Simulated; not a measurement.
# CH3AlS: molecular dynamics, part 2 of 2

Purpose: to follow the molecule's vibrations and see whether its bonds hold. The start is relaxed first. Runs: 100 steps of 0.5 fs at constant energy, with velocities drawn for 300 K; 100 steps of 0.5 fs at constant energy, with velocities drawn for 300 K; 100 steps of 0.5 fs under a Nosé-Hoover thermostat at 300 K. SMILES of the start: [CH2]1[AlH][S]1.

RKS PBE0-D4/def2-SVP.

## Step 10: Snapshots as a file

Positions (Å) and forces (eV/Å):

```xyz
6
time_fs=6.0 T=237 dE=0.0324
C    -0.256   -0.158   -0.750   -0.719   -0.497   -0.619
Al    0.246    0.491    0.954   -0.228    1.097    0.768
S     0.535   -1.523    0.392   -0.208   -0.049   -0.143
H    -1.268   -0.399   -1.187    0.768    0.025    0.721
H     0.431    0.009   -1.575    0.281    0.110   -0.424
H     0.267    1.778    1.950    0.106   -0.686   -0.304
6
time_fs=12.5 T=236 dE=0.0327
C    -0.250   -0.188   -0.736    0.814    0.197   -0.045
Al    0.242    0.524    0.968   -0.285   -1.173   -0.717
S     0.532   -1.538    0.376   -0.109    0.547    0.310
H    -1.205   -0.450   -1.175   -0.549   -0.179    0.047
H     0.469    0.053   -1.526   -0.014   -0.028   -0.322
H     0.309    1.728    1.878    0.143    0.637    0.727
6
time_fs=19.0 T=216 dE=0.0434
C    -0.229   -0.216   -0.732    0.748    0.605   -0.769
Al    0.234    0.545    0.976   -0.001   -0.473    0.045
S     0.528   -1.546    0.363    0.199    0.730    0.676
H    -1.214   -0.523   -1.091   -0.134    0.188   -0.111
H     0.471    0.079   -1.570   -0.764   -0.449    0.480
H     0.400    1.796    1.991   -0.047   -0.601   -0.321
6
time_fs=25.0 T=224 dE=0.0392
C    -0.202   -0.230   -0.740   -1.666    0.060    0.624
Al    0.226    0.556    0.981    0.215   -0.994   -0.383
S     0.526   -1.545    0.358    0.338    0.700    0.790
H    -1.242   -0.522   -1.022    0.471    0.386    0.080
H     0.365    0.008   -1.612    0.742    0.107   -0.974
H     0.473    1.717    2.038   -0.100   -0.259   -0.137
6
time_fs=31.0 T=180 dE=0.0621
C    -0.198   -0.233   -0.746    0.621    0.766   -1.104
Al    0.221    0.554    0.981    0.294   -1.613   -1.136
S     0.527   -1.537    0.362    0.132    0.520    0.695
H    -1.234   -0.436   -0.964   -0.762   -0.158   -0.170
H     0.339   -0.086   -1.739   -0.317   -0.051    1.173
H     0.523    1.575    2.067    0.032    0.537    0.542
6
time_fs=37.5 T=202 dE=0.0508
C    -0.202   -0.219   -0.769   -1.408    0.159    0.616
Al    0.221    0.531    0.968    0.723   -0.097    0.315
S     0.531   -1.523    0.375   -0.123    0.160    0.407
H    -1.305   -0.357   -0.930    0.773   -0.122   -0.105
H     0.329   -0.173   -1.706    0.348    0.324   -0.535
H     0.561    1.543    2.210   -0.314   -0.425   -0.698
6
time_fs=44.0 T=317 dE=-0.0093
C    -0.226   -0.196   -0.784    0.195    0.092    0.540
Al    0.230    0.505    0.957    0.252   -0.233   -0.384
S     0.532   -1.506    0.393   -0.204   -0.335   -0.130
H    -1.289   -0.354   -0.963   -0.240   -0.279   -0.241
H     0.358   -0.143   -1.704    0.020    0.252   -0.138
H     0.500    1.414    2.162   -0.022    0.502    0.352
6
time_fs=50.0 T=324 dE=-0.0128
C    -0.248   -0.174   -0.787    0.478   -0.052   -0.611
Al    0.243    0.480    0.944   -0.092    0.913    0.474
S     0.532   -1.494    0.407   -0.018   -0.925   -0.666
H    -1.284   -0.430   -1.059    0.106   -0.024    0.071
H     0.376   -0.028   -1.712   -0.440   -0.122    0.772
H     0.419    1.423    2.181   -0.035    0.210   -0.040
```

On run 2: The temperature starts at 300 K and averages 246 K in the second half, where it ranges from 175 to 339 K. The total energy strays from its start by at most 0.09 meV/atom, 0.4 % of the mean kinetic energy, which is good for a step of 0.5 fs. The bonding pattern survives the run.

## Step 11: Run 3

100 steps of 0.5 fs under a Nosé-Hoover thermostat at 300 K, from the relaxed start.

input.yaml reads:

```yaml
crystal:
  periodic: [false, false, false]
  atoms:
    - { symbol: C, position_ang: [-0.231748, -0.188642, -0.765688] }
    - { symbol: Al, position_ang: [0.239108, 0.507849, 0.961904] }
    - { symbol: S, position_ang: [0.52921, -1.517793, 0.38544] }
    - { symbol: H, position_ang: [-1.263344, -0.441667, -1.044247] }
    - { symbol: H, position_ang: [0.387167, -0.029302, -1.65859] }
    - { symbol: H, position_ang: [0.381707, 1.605555, 2.075081] }
basis:
  gaussian: { orbitals: def2-SVP }
hamiltonian:
  xc: pbe0
  dispersion: d4
md:
  timestep: 0.5
  n_steps: 100
  ensemble: nvt_nose_hoover
  temperature: 300.0
  initial_velocities: maxwell_boltzmann
  seed: 967750
scf:
  lower_state_search: "off"
```

Run with:

```bash
$ dft run input.yaml --threads 1 --pin off --max-ram 2048MiB --backend cpu --events-out ev --progress --plain --runs-dir out
```

Output, cut to the lines that bear on the results:

```text
Warning: RAYON_NUM_THREADS=1 ignored (pool sized by the plan → 1); use --threads N
[...]
Functional definition: PBE0
[...]
670 factors; integrals over basis functions are off by at most 4.3e-4 eV
[...]
mean field -18503.33328551 eV, -679.9849562327 hartree, gradient 4.2e-6 eV, S^2 0.000000; 0 other end points of the search recorded, 0 dependent functions left out
[...]
reference -18503.33331095 eV, -679.9849571677 hartree; 19, 19 occupied and 46, 46 virtual orbitals, 670 factors
md step     0: t =     0.00 fs  T =   300.0 K  F+E_penalty+E_count = -18503.42866330 eV  E_kin = 0.155112 eV  conserved = -18503.27355130 eV  (13 SCF iters)
[...]
md step    12: t =     6.00 fs  T =   185.5 K  F+E_penalty+E_count = -18503.36919815 eV  E_kin = 0.095900 eV  conserved = -18503.27335916 eV  (14 SCF iters)
[...]
md step    24: t =    12.00 fs  T =    57.0 K  F+E_penalty+E_count = -18503.30229410 eV  E_kin = 0.029496 eV  conserved = -18503.27304378 eV  (14 SCF iters)
[...]
md step    36: t =    18.00 fs  T =    77.3 K  F+E_penalty+E_count = -18503.31226298 eV  E_kin = 0.039967 eV  conserved = -18503.27290146 eV  (14 SCF iters)
[...]
md step    48: t =    24.00 fs  T =   137.9 K  F+E_penalty+E_count = -18503.34274325 eV  E_kin = 0.071324 eV  conserved = -18503.27294088 eV  (15 SCF iters)
md step    49: t =    24.50 fs  T =   155.7 K  F+E_penalty+E_count = -18503.35195892 eV  E_kin = 0.080489 eV  conserved = -18503.27309412 eV  (15 SCF iters)
```

## Step 12: The output, continued: dynamics from the start

Output, continued, cut to the lines that bear on the results:

```text
md step    50: t =    25.00 fs  T =   176.0 K  F+E_penalty+E_count = -18503.36250370 eV  E_kin = 0.090978 eV  conserved = -18503.27326684 eV  (15 SCF iters)
[...]
md step    62: t =    31.00 fs  T =   256.4 K  F+E_penalty+E_count = -18503.40244016 eV  E_kin = 0.132587 eV  conserved = -18503.27350601 eV  (15 SCF iters)
[...]
md step    74: t =    37.00 fs  T =   212.7 K  F+E_penalty+E_count = -18503.37741458 eV  E_kin = 0.109981 eV  conserved = -18503.27343139 eV  (15 SCF iters)
[...]
md step    86: t =    43.00 fs  T =    93.6 K  F+E_penalty+E_count = -18503.31381862 eV  E_kin = 0.048375 eV  conserved = -18503.27312461 eV  (14 SCF iters)
[...]
md step    98: t =    49.00 fs  T =    86.8 K  F+E_penalty+E_count = -18503.30873710 eV  E_kin = 0.044876 eV  conserved = -18503.27287732 eV  (14 SCF iters)
[...]
md step    99: t =    49.50 fs  T =    88.5 K  F+E_penalty+E_count = -18503.30943353 eV  E_kin = 0.045733 eV  conserved = -18503.27283573 eV  (13 SCF iters)
[...]
md step   100: t =    50.00 fs  T =    99.5 K  F+E_penalty+E_count = -18503.31508278 eV  E_kin = 0.051440 eV  conserved = -18503.27290866 eV  (14 SCF iters)
Total energy: -18503.31510823 eV, -679.9842882300 hartree
Atom 0 at    -0.237371    -0.122088    -0.739334 Å, force     1.208153    -0.409375    -1.154628 eV/Å
Atom 1 at     0.223837     0.511374     0.943233 Å, force     0.450904    -0.025293     0.829551 eV/Å
Atom 2 at     0.542872    -1.554517     0.394311 Å, force    -0.322722     1.049590    -0.216356 eV/Å
Atom 3 at    -1.245045    -0.374994    -1.006352 Å, force    -0.833791    -0.264567    -0.309852 eV/Å
Atom 4 at     0.390738     0.076214    -1.654258 Å, force    -0.498850    -0.279491     0.728273 eV/Å
Atom 5 at     0.401081     1.713989     1.936442 Å, force    -0.003694    -0.070864     0.123013 eV/Å
Dipole moment:    -0.120126     0.481820     0.088871 e Å
Checks for a lower state left out: stability, starts, cluster_reference, orbital_swaps, neighbouring_geometries, increment
```

It took 91 s on 1 thread of Intel Xeon Platinum 8488C (Sapphire Rapids), shared host; peak memory 0.12 GiB.

## Step 13: Frames and traces

One step in 8; energies are changes from step 0:

| time (fs) | T (K) | potential energy change (meV/atom) | conserved energy change (meV/atom) |
| --- | --- | --- | --- |
| 0.0 | 300 | 0.0 | 0.00 |
| 4.0 | 225 | 6.5 | 0.05 |
| 8.0 | 95 | 17.8 | 0.12 |
| 12.0 | 57 | 21.1 | 0.08 |
| 16.0 | 104 | 17.0 | 0.02 |
| 20.0 | 133 | 14.6 | 0.04 |
| 24.0 | 138 | 14.3 | 0.10 |
| 28.0 | 187 | 10.2 | 0.10 |
| 32.0 | 250 | 5.0 | 0.02 |
| 36.0 | 229 | 7.1 | 0.02 |
| 40.0 | 125 | 16.3 | 0.09 |
| 44.0 | 61 | 22.0 | 0.12 |
| 48.0 | 104 | 18.4 | 0.06 |
| 50.0 | 99 | 18.9 | 0.11 |

time (fs), T (K) and a bar:
```
      0.0        300 ##############################
      2.0        241 #######################
      4.5        226 ######################
      6.5        158 ##############
      8.5         91 ######
     11.0         92 ######
     13.0         38 
     15.0         90 ######
     17.5         81 #####
     19.5        113 #########
     21.5        152 #############
     24.0        138 ###########
     26.0        205 ###################
     28.5        186 #################
     30.5        245 ########################
     32.5        235 #######################
     35.0        214 ####################
     37.0        213 ####################
     39.0        129 ##########
     41.5        139 ############
     43.5         74 ####
     45.5         83 #####
     48.0        104 ########
     50.0         99 #######
```

## Step 14: Positions and forces

Extended XYZ, with forces in eV/Å:

```xyz
6
time_fs=6.0 T=185 dE=0.0595
C    -0.213   -0.221   -0.769    0.011    0.376   -0.572
Al    0.244    0.499    0.969   -0.079    0.385   -0.060
S     0.519   -1.492    0.380    0.561   -0.975    0.292
H    -1.238   -0.521   -0.978   -0.381    0.166   -0.192
H     0.340   -0.093   -1.729   -0.107    0.005    0.578
H     0.375    1.548    2.129   -0.005    0.043   -0.046
6
time_fs=12.5 T=43 dE=0.1336
C    -0.203   -0.245   -0.782   -1.943    0.322    0.705
Al    0.249    0.495    0.975   -0.171    0.556   -0.250
S     0.514   -1.476    0.377    0.757   -1.598    0.439
H    -1.278   -0.528   -0.962    0.748    0.437   -0.086
H     0.319   -0.143   -1.712    0.611    0.196   -0.751
H     0.366    1.502    2.172   -0.002    0.087   -0.058
6
time_fs=19.0 T=94 dE=0.1075
C    -0.225   -0.252   -0.790    1.188    1.104   -0.229
Al    0.250    0.499    0.978   -0.228    0.366   -0.451
S     0.518   -1.480    0.379    0.323   -1.347    0.272
H    -1.258   -0.438   -1.014   -0.842   -0.285   -0.240
H     0.385   -0.143   -1.728   -0.456    0.075    0.720
H     0.356    1.490    2.190    0.014    0.086   -0.073
6
time_fs=25.0 T=176 dE=0.0662
C    -0.239   -0.231   -0.794   -0.557    0.535    0.697
Al    0.249    0.508    0.974   -0.265   -0.032   -0.518
S     0.525   -1.498    0.384   -0.078   -0.567    0.005
H    -1.304   -0.401   -1.098    0.692   -0.148    0.304
H     0.402   -0.098   -1.659    0.190    0.155   -0.402
H     0.352    1.509    2.182    0.018    0.057   -0.086
6
time_fs=31.0 T=256 dE=0.0262
C    -0.253   -0.192   -0.782    0.701    0.189    0.377
Al    0.244    0.516    0.965   -0.221   -0.393   -0.305
S     0.532   -1.523    0.389   -0.216    0.307   -0.163
H    -1.262   -0.433   -1.125   -0.158   -0.124    0.119
H     0.419   -0.016   -1.638   -0.127   -0.023    0.038
H     0.354    1.548    2.144    0.021    0.044   -0.066
6
time_fs=37.5 T=192 dE=0.0623
C    -0.252   -0.146   -0.758    1.020   -0.334   -0.527
Al    0.236    0.520    0.950   -0.008   -0.448    0.338
S     0.538   -1.546    0.393   -0.146    0.962   -0.186
H    -1.224   -0.490   -1.095   -0.468    0.073   -0.076
H     0.414    0.072   -1.632   -0.418   -0.257    0.489
H     0.364    1.608    2.078    0.019    0.004   -0.037
6
time_fs=44.0 T=61 dE=0.1320
C    -0.238   -0.117   -0.741   -1.489   -1.494   -0.062
Al    0.228    0.517    0.940    0.273   -0.231    0.949
S     0.541   -1.557    0.395   -0.122    1.193   -0.185
H    -1.252   -0.486   -1.051    0.662    0.544    0.187
H     0.368    0.096   -1.595    0.667    0.025   -0.931
H     0.381    1.669    1.997    0.009   -0.036    0.043
6
time_fs=50.0 T=99 dE=0.1136
C    -0.237   -0.122   -0.739    1.208   -0.409   -1.155
Al    0.224    0.511    0.943    0.451   -0.025    0.830
S     0.543   -1.554    0.394   -0.323    1.050   -0.216
H    -1.245   -0.375   -1.006   -0.834   -0.265   -0.310
H     0.391    0.076   -1.654   -0.499   -0.280    0.728
H     0.401    1.714    1.936   -0.004   -0.071    0.123
```

On run 3: Against a set 300 K the second half averages 162 K, going from 176 to 99 K over that half; 13 meV/atom has gone into potential energy, and a thermostat that acts over some 100 fs has not made it up in 50 fs. The conserved energy strays from its start by at most 0.12 meV/atom, 1.0 % of the mean kinetic energy, which is good for a step of 0.5 fs. The bonds all hold.

## Step 15: Summary of results

What follows sums up all 2 parts.

| quantity | value |
| --- | --- |
| relaxation of the start | 5 moves, 0.847 eV lower |
| run 1: length | 100 steps of 0.5 fs |
| run 1: temperature, first and last step | 300 and 133 K |
| run 1: temperature, second half | mean 158 K, from 57 to 243 K |
| run 1: potential energy, second half | +12 meV/atom from this run's first step |
| run 1: largest change of the total energy | 0.16 meV/atom |
| run 1: bonds formed or broken | 0 |
| run 2: length | 100 steps of 0.5 fs |
| run 2: temperature, first and last step | 300 and 324 K |
| run 2: temperature, second half | mean 246 K, from 175 to 339 K |
| run 2: potential energy, second half | +5 meV/atom from this run's first step |
| run 2: largest change of the total energy | 0.09 meV/atom |
| run 2: bonds formed or broken | 0 |
| run 3: length | 100 steps of 0.5 fs |
| run 3: temperature, first and last step | 300 and 99 K |
| run 3: temperature, second half | mean 162 K, from 59 to 258 K |
| run 3: potential energy, second half | +13 meV/atom from this run's first step |
| run 3: largest change of the conserved energy | 0.12 meV/atom |
| run 3: bonds formed or broken | 0 |

In words: Mean temperatures of the second halves: 158 K, 246 K, 162 K. No bond formed or broke in any run. Averages from a run of 50 fs with 6 atoms are rough. The nuclei move classically, without zero-point motion, which matters most for hydrogen.
